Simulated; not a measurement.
Band gap (eV) of solids drawn from the class of oxides, at two levels: HSE06 (PAW), and PBE0 (PAW).

HSE06 values are at the measured cell, PBE0 values at the measured cell.

| solid | HSE06 | PBE0 |
|---|---|---|
| SiO₂ (P4₁2₁2, No. 92) | 7.56 | 8.32 |
| PbO (Pbcm, No. 57) | 2.90 | ? |
| cuprite Ag₂O | 1.15 | 1.87 |
| BiOBr (P4/nmm, No. 129) | 3.04 | 3.71 |
| A-type hexagonal La₂O₃ | 5.26 | 6.01 |
| corundum Cr₂O₃ | 4.49 | 5.28 |
| cubic perovskite KTaO₃ | 3.58 | ? |
| corundum Ga₂O₃ (metastable phase) | 4.65 | 5.36 |
| rock-salt MgO | 6.52 | 7.26 |
| rock-salt BaO | 3.31 | 4.05 |

Q: Estimate the withheld PBE0 values from the other rows.

A: One way: carry over the typical difference. The differences PBE0 − HSE06 of the other rows, in order: 0.67, 0.71, 0.72, 0.74, 0.74, 0.75, 0.76, 0.79; median 0.740. PbO (Pbcm, No. 57): 2.90 + (0.740) = 3.64 eV; the run gives 3.57 eV. Cubic perovskite KTaO₃: 3.58 + (0.740) = 4.32 eV; the run gives 4.33 eV. The differences spread from 0.67 to 0.79. PbO (Pbcm, No. 57), at 0.67, lies at the lower edge of that spread.

Over all 10 rows PBE0 is the larger in 10.

Database compounds that came out metallic weren't drawn.

The program's runs of these crystals have no spin polarisation, but for corundum Cr2O3.

Density-functional runs with spin start from opposed moments for corundum Cr2O3.

Spin–orbit coupling is included only where a level's name says +SOC; with heavier elements it mostly lowers gaps and can invert bands. Density-functional gaps are differences of (generalised) Kohn–Sham levels. The program's density-functional and Hartree–Fock values are scalar-relativistic unless marked +SOC, with PAW data made under PBE.
